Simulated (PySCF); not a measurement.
This PySCF input asks for the NMR shieldings of `InChI=1S/C4H7OP/c1-4-6(2,3)5/h1H,2-3H3`; the geometry comes from GFN2-xTB, normal-mode sample at 300 K.

```python
import basis_set_exchange as bse
import numpy as np
from pyscf import gto, dft
from pyscf.prop import nmr

atoms = """
C     2.697457   -0.557327    0.215860
C     1.535994   -0.535761   -0.170455
P    -0.124125   -0.024005   -0.674790
C    -1.243985   -1.171077    0.333915
C    -0.433037    1.638427    0.059038
O    -0.317385   -0.068775   -2.111336
H     3.621442   -0.649168    0.790793
H    -0.999555   -1.230746    1.373913
H    -2.319607   -0.911550    0.136135
H    -1.218255   -2.181268   -0.111293
H     0.446486    2.310116   -0.184934
H    -1.359131    1.957599   -0.405397
H    -0.610427    1.349366    1.163922
"""
names = dict.fromkeys(["C", "P", "O", "H"], "pcSseg-1")
basis = {el: gto.basis.parse(bse.get_basis(n, elements=[el], fmt="nwchem")) for el, n in names.items()}
mol = gto.M(atom=atoms, basis=basis, charge=0, verbose=0)
mf = dft.RKS(mol, xc="PBE0")
mf.grids.level = 2
mf.grids.alignment = dft.numint.BLKSIZE   # the property module wants whole blocks of grid points
mf.conv_tol = 1e-9
mf.kernel()

calc = nmr.RKS(mf)   # GIAO
C = mf.mo_coeff
Co = C[:, mf.mo_occ > 0]
resp = mf.gen_response(singlet=True, hermi=2)
def vind(x):   # induced exchange potential for any number of trial vectors
    d = np.einsum("pi,xij,qj->xpq", C, 2 * x.reshape(-1, C.shape[1], Co.shape[1]), Co, optimize=True)
    return np.einsum("xpq,pi,qj->xij", resp(d - d.transpose(0, 2, 1)), C, Co, optimize=True).ravel()
mo1, _ = nmr.rhf.solve_mo1(calc, with_cphf=vind)
sigma = calc.kernel(mo1)
for i, s in enumerate(sigma):   # ppm
    w = np.linalg.eigvalsh((s + s.T) / 2)
    print("%2d %-2s iso %8.1f  s11 %8.1f  s22 %8.1f  s33 %8.1f" % (i, mol.atom_pure_symbol(i), w.mean(), *w))
```

Question: Give the expected output.

Answer: 
```
 0 C  iso     87.0  s11      4.5  s22     22.1  s33    234.5
 1 C  iso     93.6  s11    -12.9  s22      0.4  s33    293.4
 2 P  iso    325.6  s11    229.6  s22    250.5  s33    496.6
 3 C  iso    158.9  s11    139.8  s22    146.2  s33    190.8
 4 C  iso    150.9  s11    130.3  s22    146.1  s33    176.5
 5 O  iso    208.9  s11     93.2  s22    252.7  s33    280.7
 6 H  iso     28.0  s11     23.3  s22     23.9  s33     36.9
 7 H  iso     30.8  s11     27.5  s22     28.7  s33     36.1
 8 H  iso     29.3  s11     26.0  s22     27.6  s33     34.4
 9 H  iso     29.6  s11     26.3  s22     27.5  s33     34.9
10 H  iso     28.2  s11     24.8  s22     26.8  s33     32.9
11 H  iso     29.8  s11     27.0  s22     27.9  s33     34.4
12 H  iso     28.7  s11     25.4  s22     28.2  s33     32.4
```

These numbers come from an equivalent density-fitted implementation of the same equations, which agrees with the script to about 0.01 ppm for H and up to a few tenths of a ppm for heavy atoms, so last digits may differ.

The geometry is no minimum: GFN2-xTB, normal-mode sample at 300 K.

Size and cost of the density-fitted run: 144 basis functions, about 40 core-seconds.
